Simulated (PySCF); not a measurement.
Donors bound to Al(Cl)3. Isolated molecules, 0 K electronic values unless said otherwise. One relaxed conformer stands for each flexible species; it need not be the lowest. Strings in code marks are SMILES.

These are PBE-D3(BJ)/def2-TZVP // PBE0-D3(BJ)/def2-SVP (PySCF 2.14.0) values and carry that method's errors. All candidates: neutral, multiplicity 1. Delta-SCF ions had no search for a lower state. Excitations are Tamm–Dancoff values on a coarser integration grid. The basis has no diffuse functions, so Rydberg states are missing or too high.

- vertical ionisation energy (Delta-SCF): 9.26 eV
- LUMO: -1.78 eV
- S1 excitation (TDA): 4.37 eV

Problem. Which member has these values?
(A) `CC#N`
(B) [Al(Cl)3(CH3CN)]
(C) `[Cl][Al]([Cl])[Cl]`
(D) `c1ccncc1`

Solution. D, `c1ccncc1`. The others give [Al(Cl)3(CH3CN)]: 9.52 eV, -2.55 eV, 4.25 eV; `CC#N`: 12.08 eV, -0.27 eV, 7.80 eV; `[Cl][Al]([Cl])[Cl]`: 10.85 eV, -2.19 eV, 5.88 eV
